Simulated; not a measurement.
System: SiH4, charge 0, multiplicity 3. 
Coordinates optimised at B3LYP-D3(BJ)/def2-TZVP:
```
Si
H 1 1.5497
H 1 1.5497 2 85.01
H 1 1.5497 2 85.01 3 -147.14
H 1 1.5497 2 145.69 3 -73.57
```
Charge 0, spin multiplicity 3.

Basis-set convergence of Hartree-Fock and CCSD(T) correlation energies (hartree) with the program. Correlated levels leave the core frozen; radicals and triplets are spin-unrestricted; no spin-orbit term is included. No relativistic terms.

```tsv
basis	functions	E(HF)	E(corr, CCSD(T))
def2-SVP	38	-290.98165	-0.14673
def2-TZVPP	98	-291.08628	-0.17689
def2-QZVPP	190	-291.09570	-0.18492
```

Q: Extrapolate the correlation energy of the two largest sets (X = 3 and 4) as X^-3.

A: E(corr) = (64·(-0.18492) - 27·(-0.17689))/37 = -0.1908 Eh, an estimate of the basis-set limit. The largest set recovers 96.9 % of it.
